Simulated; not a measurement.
Geometry (Å), basis def2-TZVPD:
```xyz
3

S     -1.55176     0.11466     0.05605
C     -0.00601    -0.19562    -0.38176
S      1.55401    -0.04130     0.08711
```

Output of a run of the program:

```
Functional definition: PBE0
integrals: 0.05 GiB planned
804 factors; their error is unknown
mean field: 0.58 GiB planned
mean field evaluation 1: about -22700.1013 eV, gradient 5.5e0 eV
mean field evaluation 2: about -22700.1785 eV, gradient 5.2e0 eV
mean field evaluation 4: about -22700.2996 eV, gradient 1.1e0 eV
mean field evaluation 8: about -22700.3668 eV, gradient 3.1e-2 eV
mean field evaluation 16: about -22700.3668 eV, gradient 3.8e-5 eV
mean field -22700.36684320 eV, -834.2230946263 hartree, gradient 3.4e-5 eV, S^2 0.757838; 1 other end points of the search recorded, 0 dependent functions left out
the calculation of the forces begins
reference -22700.36687738 eV, -834.2230958823 hartree; 20, 19 occupied and 109, 110 virtual orbitals, 804 factors
Total energy: -22700.36687738 eV, -834.2230958823 hartree
Atom 0 at    -1.551757     0.114656     0.056052 Å, force     0.355605    -0.082484    -0.122354 eV/Å
Atom 1 at    -0.006006    -0.195619    -0.381760 Å, force     0.003962     0.129057     0.251860 eV/Å
Atom 2 at     1.554009    -0.041298     0.087108 Å, force    -0.359567    -0.046572    -0.129506 eV/Å
Dipole moment:     0.000219     0.007139     0.013933 e Å
```

### Question
Write an input that produces this run.

### Answer
One answer among several that fit: 
Input:
```yaml
crystal:
  periodic: [false, false, false]
  atoms:
    - {symbol: S, position_ang: [-1.55175709, 0.11465571, 0.05605209]}
    - {symbol: C, position_ang: [-0.00600553, -0.19561927, -0.38176004]}
    - {symbol: S, position_ang: [1.55400916, -0.04129848, 0.08710793]}
basis:
  gaussian:
    orbitals: def2-TZVPD
hamiltonian:
  xc: {name: PBE0}
total_charge: -1
magnetization: {spin_polarized: true, initial_magnetization: 1}
output: {forces: true}
```
